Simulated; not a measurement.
A nudged elastic band was laid between two geometries of CH₇BSi (10 atoms, charge 0, multiplicity 1).

Theory: RKS PBE-D4/def2-mTZVP.

```
movable images  : 7
climbing image  : yes
spring          : 5.0 eV/Å²
optimiser       : quadratic models (default)
start path      : IDPP
force threshold : 0.03 eV/Å
iteration limit : 60
end points      : relaxed
```

First end point:

```xyz
10
Properties=species:S:1:pos:R:3
B -1.267 0.496 -1.268
Si 0.234 0.624 0.063
C 0.723 -0.982 0.939
H -1.654 -0.550 -1.719
H -1.785 1.496 -1.691
H -0.038 1.703 1.076
H 1.401 1.124 -0.760
H 0.970 -1.767 0.209
H 1.598 -0.837 1.589
H -0.099 -1.358 1.566
```

Last end point:

```xyz
10
Properties=species:S:1:pos:R:3
B -0.716 0.487 -1.649
Si 0.059 0.635 0.200
C 0.452 -0.995 1.080
H -0.620 -0.512 -2.313
H -1.249 1.434 -2.163
H -0.787 1.509 1.085
H 1.342 1.405 -0.027
H -0.464 -1.566 1.289
H 1.105 -1.628 0.461
H 0.962 -0.820 2.039
```

What changes between the two ends?

No bond is made or broken. The dihedral B1–Si2–C3–H9 goes from 176 to 54°. The two ends are copies of one structure, up to a mirror image or an exchange of like atoms.

What energy profile does the band end with?

The forces met the threshold. The highest image is number 4 of 0 to 8, 1.1 kcal/mol above the ends, which have the same energy within 2 meV. A vibrational analysis at the climbing image gives one clearly imaginary mode, 151i cm⁻¹: a first-order saddle point.

```csv
image,path coordinate (Å),energy (kcal/mol),dihedral B1–Si2–C3–H9 (°)
0,0.00,0.0,176
1,0.42,0.2,161
2,0.85,0.6,145
3,1.27,1.0,130
4,1.69,1.1,115
5,2.13,0.9,100
6,2.56,0.5,85
7,2.99,0.1,69
8,3.42,0.0,54
```

What is the geometry of the highest image?


```xyz
10
Properties=species:S:1:pos:R:3
B -0.868 0.487 -1.580
Si 0.098 0.632 0.177
C 0.539 -0.998 1.053
H -0.914 -0.534 -2.215
H -1.383 1.457 -2.069
H -0.642 1.548 1.114
H 1.361 1.380 -0.189
H 0.129 -1.865 0.515
H 1.627 -1.136 1.121
H 0.138 -1.022 2.076
```

What are the harmonic wavenumbers there?

151i, 96, 181, 313, 556, 604, 631, 691, 775, 846, 860, 883, 915, 1146, 1279, 1447, 1449, 2078, 2119, 2522, 2601, 2983, 3055, 3059 cm⁻¹.

The band took 6 iterations and of the order of 110 core-seconds.

Time of the run: 110 s on 1 thread of Arm Neoverse V1, on a shared host, peak memory 0.14 GiB.
